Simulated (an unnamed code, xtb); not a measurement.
Molecule: AlH3, net charge 0, singlet state. SMILES: [AlH3]

Atoms: Al1, H2, H3, H4. Bonds: Al1-H2, Al1-H3, Al1-H4.

Optimised bond lengths (Å) and angles (degrees) at several levels: GFN1-xTB with xtb; B3LYP-D3(BJ)/def2-TZVP with the unnamed code; MP2/def2-TZVP with the unnamed code.

| coordinate | GFN1-xTB | B3LYP-D3(BJ)/def2-TZVP | MP2/def2-TZVP |
|---|---|---|---|
| Al1-H2 | 1.536 | 1.580 | 1.577 |
| H2-Al1-H3 | 120.0 | 120.0 | 120.0 |
